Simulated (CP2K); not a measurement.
**NaCl (SMILES [Na][Cl]), step by step**

Aim: a geometry optimisation (singlet NaCl, PBE-D4/pc-2), then energy and forces (triplet NaCl, UPBE-D4/pc-2), then energy and forces (triplet NaCl, UPBE-D4/pc-2), then a geometry optimisation (triplet NaCl, UPBE-D4/pc-2), then a structure relaxation (triplet NaCl, UPBE-D4/pc-2) of ClNa. 

The results are computed with CP2K 2026.2.

## Step 1: Starting point

The species is NaCl (2 atoms), meant as a singlet with charge 0. As SMILES, `[Na][Cl]`. The coordinates come from a PBE0-D4/def2-TZVP relaxation. The run starts from this shape.

Bond lengths: Na1–Cl2 2.358 Å.

## Step 2: A geometry optimisation at PBE-D4/pc-2 (lebedev grid 302, ngrids 4, radial grid 75) (run 1)

Input file job.inp:

```
&GLOBAL
 PROJECT_NAME job
 RUN_TYPE GEO_OPT
 PRINT_LEVEL LOW
&END GLOBAL
! ionic moves
&MOTION
 &GEO_OPT
  OPTIMIZER LBFGS
  MAX_ITER 60
  MAX_FORCE 4.5E-04
  RMS_FORCE 3.0E-04
 &END GEO_OPT
 ! extra output
 &PRINT
  &TRAJECTORY
   &EACH
    GEO_OPT 1
   &END EACH
  &END TRAJECTORY
  &FORCES ON
   &EACH
    GEO_OPT 1
   &END EACH
  &END FORCES
  &RESTART OFF
  &END RESTART
  &RESTART_HISTORY OFF
  &END RESTART_HISTORY
 &END PRINT
&END MOTION
&FORCE_EVAL
 METHOD QS
 &DFT
  BASIS_SET_FILE_NAME EMSL_BASIS_SETS
  POTENTIAL_FILE_NAME POTENTIAL
  ! Quickstep
  &QS
   METHOD GAPW
   EPS_DEFAULT 1.0E-10
  &END QS
  &MGRID
   CUTOFF 220
   REL_CUTOFF 50
   NGRIDS 4
  &END MGRID
  &POISSON
   PERIODIC NONE
   POISSON_SOLVER MULTIPOLE
  &END POISSON
  &SCF
   SCF_GUESS ATOMIC
   EPS_SCF 1.0E-06
   MAX_SCF 100
   ADDED_MOS 5
   &DIAGONALIZATION
    ALGORITHM STANDARD
   &END DIAGONALIZATION
   &MIXING
    METHOD DIRECT_P_MIXING
    ALPHA 0.4
   &END MIXING
  &END SCF
  ! functional
  &XC
   &XC_FUNCTIONAL PBE
   &END XC_FUNCTIONAL
   &VDW_POTENTIAL
    POTENTIAL_TYPE PAIR_POTENTIAL
    &PAIR_POTENTIAL
     TYPE DFTD4
     REFERENCE_FUNCTIONAL PBE
    &END PAIR_POTENTIAL
   &END VDW_POTENTIAL
  &END XC
  ! extra output
  &PRINT
   &MOMENTS
    PERIODIC F
    REFERENCE COM
    MAX_MOMENT 1
   &END MOMENTS
   &MULLIKEN OFF
   &END MULLIKEN
   &HIRSHFELD OFF
   &END HIRSHFELD
  &END PRINT
 &END DFT
 &SUBSYS
  ! box in angstrom
  &CELL
   ABC 10.8 9.5 9.8
   PERIODIC NONE
  &END CELL
  &COORD
   Na     4.395650     5.084150     4.381000
   Cl     6.404350     4.415850     5.419000
  &END COORD
  &KIND Na
   BASIS_SET pc-2
   POTENTIAL ALL
   LEBEDEV_GRID 302
   RADIAL_GRID 75
  &END KIND
  &KIND Cl
   BASIS_SET pc-2
   POTENTIAL ALL
   LEBEDEV_GRID 302
   RADIAL_GRID 75
  &END KIND
 &END SUBSYS
&END FORCE_EVAL
```

Launch:

```bash
$ OMP_NUM_THREADS=2 cp2k.psmp job.inp > job.out
```

Log:

```text
CP2K| version string:                                       CP2K version 2026.2
[...]
 GLOBAL| Method name                                                        CP2K
[...]
 GLOBAL| Run type                                                        GEO_OPT
[...]
                             - Atoms:                                          2
[...]
                             - Spherical basis functions:                     53
[...]
 Number of electrons:                                                         28
[...]
     1 P_Mix/Diag. 0.40E+00    0.6     0.31084516      -622.2180488427 -6.22E+02
[...]
  *** SCF run converged in    12 steps ***
[...]
 ENERGY| Total FORCE_EVAL ( QS ) energy [hartree]           -622.290341665356777
[...]
 OPT| Step number                                                              1
[...]
 OPT| Total energy [hartree]                                     -622.2904127611
[...]
 OPT| Step number                                                              2
[...]
 OPT| Total energy [hartree]                                     -622.2904191844
[...]
 OPT| Step number                                                              3
[...]
 OPT| Total energy [hartree]                                     -622.2904193392
[...]
 ***                    GEOMETRY OPTIMIZATION COMPLETED                      ***
[...]
     9 DIIS/Diag.  0.12E-05    0.5     0.00000051      -622.2904193392 -2.39E-12
  *** SCF run converged in     9 steps ***
[...]
  Overlap energy of the core charge distribution:               0.00000000000000
  Self energy of the core charge distribution:               -337.41734791938950
  Core Hamiltonian energy:                                   -292.45841156828197
  Hartree energy:                                              46.43093539118286
  Exchange-correlation energy:                                 -8.55433559855789
  Dispersion energy:                                           -0.00063244484226
[...]
  Dipole moment [Debye]
    X= -0.7405364E+01 Y=  0.2482330E+01 Z= -0.3847723E+01  Total=      8.7066839
 ENERGY| Total FORCE_EVAL ( QS ) energy [hartree]           -622.290419339224854
[...]
```

Wall time 41 s (2 threads of Intel Xeon 6975P-C (Granite Rapids), shared host); peak memory 0.53 GiB.

The path in brief:

```tsv
step	energy from the first frame kept (eV)
0	0.0000
1	-0.0019
2	-0.0021
3	-0.0021
```

After the run. Bond lengths: Na1–Cl2 2.383 Å.

## Step 3: The triplet: energy and gradient at UPBE-D4/pc-2 (lebedev grid 302, ngrids 4, radial grid 75) (run 2)

Input file job.inp:

```
&GLOBAL
  PROJECT job
  RUN_TYPE ENERGY_FORCE
  PRINT_LEVEL MEDIUM
&END GLOBAL
&FORCE_EVAL
  METHOD QUICKSTEP
  &DFT
    BASIS_SET_FILE_NAME EMSL_BASIS_SETS
    POTENTIAL_FILE_NAME POTENTIAL
    MULTIPLICITY 3
    UKS T
    &QS
      METHOD GAPW
      EPS_DEFAULT 1.0E-10
    &END QS
    ! real-space grids
    &MGRID
      CUTOFF 220
      REL_CUTOFF 50
      NGRIDS 4
    &END MGRID
    ! no periodic images
    &POISSON
      PERIODIC NONE
      POISSON_SOLVER MULTIPOLE
    &END POISSON
    ! SCF settings
    &SCF
      SCF_GUESS ATOMIC
      EPS_SCF 1.0E-06
      MAX_SCF 40
      &OT
        MINIMIZER DIIS
        PRECONDITIONER FULL_ALL
      &END OT
      &OUTER_SCF
        EPS_SCF 1.0E-06
        MAX_SCF 8
      &END OUTER_SCF
    &END SCF
    ! exchange and correlation
    &XC
      &XC_FUNCTIONAL PBE
      &END XC_FUNCTIONAL
      &VDW_POTENTIAL
        POTENTIAL_TYPE PAIR_POTENTIAL
        &PAIR_POTENTIAL
          TYPE DFTD4
          REFERENCE_FUNCTIONAL PBE
        &END PAIR_POTENTIAL
      &END VDW_POTENTIAL
    &END XC
    &PRINT
      &MOMENTS
        PERIODIC F
        REFERENCE COM
        MAX_MOMENT 1
      &END MOMENTS
      &MO_CUBES
        NLUMO 3
        NHOMO -1
        WRITE_CUBE F
      &END MO_CUBES
      &HIRSHFELD OFF
      &END HIRSHFELD
    &END PRINT
  &END DFT
  &SUBSYS
    ! vacuum box
    &CELL
      ABC 10.8 9.5 9.9
      PERIODIC NONE
    &END CELL
    &COORD
      Na     4.385422     5.088414     4.424732
      Cl     6.414578     4.411586     5.475268
    &END COORD
    &KIND Na
      BASIS_SET pc-2
      POTENTIAL ALL
      LEBEDEV_GRID 302
      RADIAL_GRID 75
    &END KIND
    &KIND Cl
      BASIS_SET pc-2
      POTENTIAL ALL
      LEBEDEV_GRID 302
      RADIAL_GRID 75
    &END KIND
  &END SUBSYS
  &PRINT
    &FORCES ON
    &END FORCES
  &END PRINT
&END FORCE_EVAL
```

Launch:

```bash
$ OMP_NUM_THREADS=2 cp2k.psmp job.inp > job.out
```

Log:

```text
CP2K| version string:                                       CP2K version 2026.2
 CP2K| Input file name                                                   job.inp

[... 266 lines left out ...]
                                   Potential Energy ::         -323.232915151871
[... 188 lines left out ...]
  Hartree energy:                                              46.53115262993377
[... 142 lines left out ...]
  Decoupling Energy:                                               0.0000000319
[... 130 lines left out ...]
  Decoupling Energy:                                               0.0097618756
[... 130 lines left out ...]
  Decoupling Energy:                                               0.3520500874
[... 130 lines left out ...]
  Decoupling Energy:                                               0.0902006318
[... 130 lines left out ...]
  Decoupling Energy:                                               0.0482490657
[... 130 lines left out ...]
  Decoupling Energy:                                               0.0663400328
[... 139 lines left out ...]
  Dispersion energy:                                           -0.00063244483778
[... 1 line left out ...]
  GAPW| Exc from hard and soft atomic rho1:                   -28.35374235357295
  GAPW| local Eh = 1 center integrals:                          7.94035433434032

  Total energy:                                              -535.17039900793668

  outer SCF iter =    9 RMS gradient =   0.29E-01 energy =       -535.1703990079
  outer SCF loop FAILED to converge after    9 iterations or  360 steps

 *******************************************************************************
 *   ___                                                                       *
 *  /   \                                                                      *
 * [ABORT]                                                                     *
 *  \___/     SCF run NOT converged. To continue the calculation regardless,   *
 *    |             please set the keyword IGNORE_CONVERGENCE_FAILURE.         *
 *  O/|                                                                        *
 * /| |                                                                        *
 * / \                                                            qs_scf.F:702 *
 *******************************************************************************

 ===== Routine Calling Stack =====

            4 scf_env_do_scf
            3 qs_energies
            2 qs_forces
            1 CP2K
```

Wall time 6.1 min (2 threads of Intel Xeon 6975P-C (Granite Rapids), shared host); peak memory 0.61 GiB.

The iterations ended before the threshold was met.

## Step 4: The triplet: energy and gradient at UPBE-D4/pc-2 (lebedev grid 302, ngrids 4, radial grid 75) (run 3)

Input file gas.inp:

```
&GLOBAL
  PROJECT_NAME gas
  RUN_TYPE ENERGY_FORCE
  PRINT_LEVEL MEDIUM
&END

&FORCE_EVAL
  METHOD QUICKSTEP
  &DFT
    BASIS_SET_FILE_NAME EMSL_BASIS_SETS
    POTENTIAL_FILE_NAME POTENTIAL
    CHARGE 0
    MULTIPLICITY 3
    UKS T
    &QS
      METHOD GAPW
      EPS_DEFAULT 1.0E-10
    &END
    &MGRID
      CUTOFF 220
      REL_CUTOFF 50
      NGRIDS 4
    &END
    &POISSON
      PERIODIC NONE
      POISSON_SOLVER MULTIPOLE
    &END
    &SCF
      SCF_GUESS ATOMIC
      EPS_SCF 1.0E-06
      MAX_SCF 40
      &OT ON
        MINIMIZER CG
        PRECONDITIONER FULL_ALL
      &END
      &OUTER_SCF
        EPS_SCF 1.0E-06
        MAX_SCF 8
      &END
    &END
    &XC
      &XC_FUNCTIONAL PBE
      &END
      &VDW_POTENTIAL
        POTENTIAL_TYPE PAIR_POTENTIAL
        &PAIR_POTENTIAL
          TYPE DFTD4
          REFERENCE_FUNCTIONAL PBE
        &END
      &END
    &END
    &PRINT
      &MOMENTS
        PERIODIC F
        REFERENCE COM
        MAX_MOMENT 1
      &END
      &MO_CUBES
        NLUMO 3
        NHOMO -1
        WRITE_CUBE F
      &END
      &HIRSHFELD OFF
      &END
    &END
  &END
  &SUBSYS
    &CELL
      ABC [angstrom] 10.8 9.5 9.9
      PERIODIC NONE
    &END
    &COORD
      Na     4.385422     5.088414     4.424732
      Cl     6.414578     4.411586     5.475268
    &END
    &KIND Na
      BASIS_SET pc-2
      POTENTIAL ALL
      LEBEDEV_GRID 302
      RADIAL_GRID 75
    &END
    &KIND Cl
      BASIS_SET pc-2
      POTENTIAL ALL
      LEBEDEV_GRID 302
      RADIAL_GRID 75
    &END
  &END
  &PRINT
    &FORCES ON
    &END
  &END
&END
```

Launch:

```bash
$ OMP_NUM_THREADS=2 cp2k.psmp -i gas.inp > gas.out 2>&1
```

Log:

```text
CP2K| version string:                                       CP2K version 2026.2
 CP2K| Input file name                                                   gas.inp

[... 274 lines left out ...]
  Decoupling Energy:                                               0.0003653319
[... 210 lines left out ...]
  Decoupling Energy:                                               0.0000000290
[... 210 lines left out ...]
  Decoupling Energy:                                               0.0253200385
[... 210 lines left out ...]
  Decoupling Energy:                                               0.0159438541
[... 210 lines left out ...]
  Decoupling Energy:                                               0.0142939511
[... 210 lines left out ...]
  Decoupling Energy:                                               0.0128531295
[... 210 lines left out ...]
  Decoupling Energy:                                               0.0115672416
[... 210 lines left out ...]
  Decoupling Energy:                                               0.0104026143
[... 219 lines left out ...]
  Dispersion energy:                                           -0.00063244483778
[... 1 line left out ...]
  GAPW| Exc from hard and soft atomic rho1:                   -37.31871215028793
  GAPW| local Eh = 1 center integrals:                         25.17378680316606

  Total energy:                                              -711.98380807228091

  outer SCF iter =    9 RMS gradient =   0.12E+00 energy =       -711.9838080723
  outer SCF loop FAILED to converge after    9 iterations or  711 steps

 *******************************************************************************
 *   ___                                                                       *
 *  /   \                                                                      *
 * [ABORT]                                                                     *
 *  \___/     SCF run NOT converged. To continue the calculation regardless,   *
 *    |             please set the keyword IGNORE_CONVERGENCE_FAILURE.         *
 *  O/|                                                                        *
 * /| |                                                                        *
 * / \                                                            qs_scf.F:702 *
 *******************************************************************************

 ===== Routine Calling Stack =====

            4 scf_env_do_scf
            3 qs_energies
            2 qs_forces
            1 CP2K
```

It took 8.5 min on 2 threads of Intel Xeon 6975P-C (Granite Rapids), shared host; peak memory 0.61 GiB.

No converged result was reached.

(Continued in part 2 of 2.)
